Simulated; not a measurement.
# Relaxing HfBe

All numbers below come from an electronic-structure code, DFT PBE, scalar-relativistic, plane waves, PAW. Cutoff 420 eV, Γ-centred k mesh, Gaussian smearing, no spin polarisation in the final step.

HfBe was placed on the rock salt structure type (Fm-3m, No. 225), with Hf in place of Na, Be in place of Cl, at a guessed volume.

```xyz
2
Lattice="0.0000 2.4995 2.4995 2.4995 0.0000 2.4995 2.4995 2.4995 0.0000" Properties=species:S:1:pos:R:3 pbc="T T T"
Hf    0.0000    0.0000    0.0000
Be    2.4995    2.4995    2.4995
```

Steps on the 6×6×6 mesh (2 atoms). 4 of 5 steps are shown, and the free energy counts from the last. Trial steps that were taken back and renewals of the plane-wave basis can be among the rows.

```tsv
step	ΔF (meV/atom)	V (Å³/atom)	P (GPa)
1	19.4	15.62	6.93
2	13.5	17.40	-4.76
3	0.3	16.63	-0.46
5	0.0	16.55	0.04
```

A final relaxation ran on a 18×18×18 mesh. The relaxed crystal, Fm-3m (No. 225):

```cif
data_structure
_symmetry_space_group_name_H-M 'Fm-3m'
_symmetry_Int_Tables_number 225
_cell_length_a 5.1007
_cell_length_b 5.1007
_cell_length_c 5.1007
_cell_angle_alpha 90.000
_cell_angle_beta 90.000
_cell_angle_gamma 90.000
_cell_volume 132.71
loop_
_atom_site_label
_atom_site_type_symbol
_atom_site_symmetry_multiplicity
_atom_site_Wyckoff_symbol
_atom_site_fract_x
_atom_site_fract_y
_atom_site_fract_z
_atom_site_occupancy
Hf1 Hf 4 a 0.00000 0.00000 0.00000 1
Be1 Be 4 b 0.50000 0.00000 0.00000 1
```

```
Volume per atom          : 16.59 Å³
Density                  : 9.38 g/cm³
Energy over the elements : 0.37 eV/atom
Gap on the 18×18×18 mesh : 0 eV (a metal)
```

Energies over the elements count from the elements' standard structures at the same level, with no empirical corrections.

The final run used a 18×18×18 mesh on its 2-atom cell and 0.10 eV smearing. The k mesh leaves about 4 meV/atom of noise in metals. Spin–orbit coupling is left out.

A later test with randomly moved atoms lowered the energy by 450 meV/atom on a coarse mesh, so it isn't stable against such moves and is likely a saddle point held by symmetry.

Cost: 6 runs of about 36 core-minutes in all, on Intel Xeon Processor @ 2.70GHz (shared hosts).